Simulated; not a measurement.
SrZrN2 (R-3m, No. 166; cell taken from a computed entry), treated with HSE06+SOC (plane waves, PAW).

Settings: plane-wave cutoff 460 eV, 8×8×8 k mesh, Fermi–Dirac smearing 0.01 eV, PAW data made under PBE.

Cell (relaxed with PBEsol):

```cif
data_N6Sr3Zr3
_chemical_formula_sum 'Sr3 Zr3 N6'
_space_group_name_H-M_alt 'R-3m :H'
_space_group_IT_number 166
_space_group_name_Hall '-R 3 2"'
_cell_length_a 3.34664
_cell_length_b 3.34664
_cell_length_c 17.61181
_cell_angle_alpha 90.000
_cell_angle_beta 90.000
_cell_angle_gamma 120.000
loop_
_atom_site_label
_atom_site_type_symbol
_atom_site_symmetry_multiplicity
_atom_site_Wyckoff_symbol
_atom_site_fract_x
_atom_site_fract_y
_atom_site_fract_z
_atom_site_occupancy
Sr1 Sr 3 a 0.00000 0.00000 0.00000 1
Zr1 Zr 3 b 0.00000 0.00000 0.50000 1
N1 N 6 c 0.00000 0.00000 0.23367 1
```
(The calculation used a cell of 4 atoms; values per cell refer to that cell.)

Task: Estimate the band gap, smallest direct gap on the k points sampled and direct gap at Γ that the calculation returns.

Result: 
- band gap = 1.12 eV (on the SCF k mesh) (indirect)
- smallest direct gap on the k points sampled = 1.66 eV
- direct gap at Γ = 3.52 eV

Note: cell and atoms aren't relaxed at this level (largest force component 0.07 eV/Å, pressure 2.1 GPa).

The computed numbers hold no vibrational or temperature effects.

The result took very roughly 30 core-minutes.
